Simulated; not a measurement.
## GaC⁺, triplet: the ladder up to RCCSDT(Q)

Geometry: that of the GaC, doublet, kept fixed.

| atom | x (Å) | y (Å) | z (Å) |
| --- | --- | --- | --- |
| C | 0.0000 | 0.0000 | 0.0000 |
| Ga | 0.0000 | 0.0000 | 1.9874 |

Basis cc-pVTZ. Only valence electrons are correlated (noble-gas cores and the filled d shells of p-block atoms frozen), which leaves 6 electrons in 58 orbitals. R marks a restricted (for open shells ROHF) determinant, U an unrestricted one. Active spaces: valence = (6e, 8o) chosen from the atoms' valence shells. No spin–orbit coupling is included, and no scalar relativity.

Full CI isn't at hand for all of this; RCCSDT(Q) serves as the reference, and is uncertain by about the last step of the cluster series. The frozen core follows each run's orbitals, which can shift R against U totals by a few meV for light atoms and by up to 0.1 eV past Ca.

```
UHF ⟨S²⟩                          : 2.654
T1 diagnostic (RCCSD)             : 0.0698
largest doubles amplitude (RCCSD) : 0.187
```

```csv
level,E − E(RCCSDT(Q)) (mEh),share of correlation (%),wall time
RHF,169.74,0.00,–
RMP2,45.26,73.34,–
RCCSD,10.79,93.64,–
RCCSD(T),2.56,98.49,22 s
BCCD(T),2.90,98.29,23 s
RCCSDT,0.48,99.72,–
CASSCF (valence space),81.45,52.02,–
NEVPT2 (valence space),15.23,91.03,10 s
NEVPT4(SD) (valence space),1.37,99.19,11 s
MRCISD (valence space),3.12,98.16,–
MRCISD+Q (valence space),0.11,99.94,12 s
```

The correlation energy at RCCSDT(Q), counted from RHF, is -4.619 eV. That run took 62 s on 1 thread of Arm Neoverse V1, shared host.

Run but not shown, since their state or frozen core can't be matched to the reference's or they repeat it: UHF, UMP2, UCCSD, UCCSD(T), UCCSDT, UCCSDT(Q).

Times hold each run's SCF and search for its determinant on a shared host, so for small cases they say little of a method's own cost; they ran on 1 thread of Arm Neoverse V1.

Natural occupations of CASSCF (valence space) about the gap: 1.967 1.783 0.987 0.987 0.201 0.028 0.028 0.019; effectively unpaired electrons, Σ n²(2−n)², 2.29.
